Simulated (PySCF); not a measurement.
Lewis adducts of In(F)3. Gas-phase values, no solvent. One relaxed conformer stands for each flexible species; it need not be the lowest. Strings in code marks are SMILES.

Calculation: PySCF 2.14.0 with PBE-D3(BJ)/def2-TZVP // PBE0-D4/def2-SVP. All candidates: neutral, multiplicity 1. 

| Quantity | Result |
|---|---|
| HOMO | -6.07 eV |
| dipole moment | 1.75 D |
| HOMO–LUMO gap | 6.26 eV |

**Question.** Identify which member has these values.
A) [In(F)3(CH3CN)]
B) `N`
C) `CC#N`
D) `CN(C)C`

**Answer.** B, `N`. The others give [In(F)3(CH3CN)]: -7.83 eV, 9.34 D, 5.34 eV; `CC#N`: -8.07 eV, 3.95 D, 7.80 eV; `CN(C)C`: -4.74 eV, 0.31 D, 5.09 eV
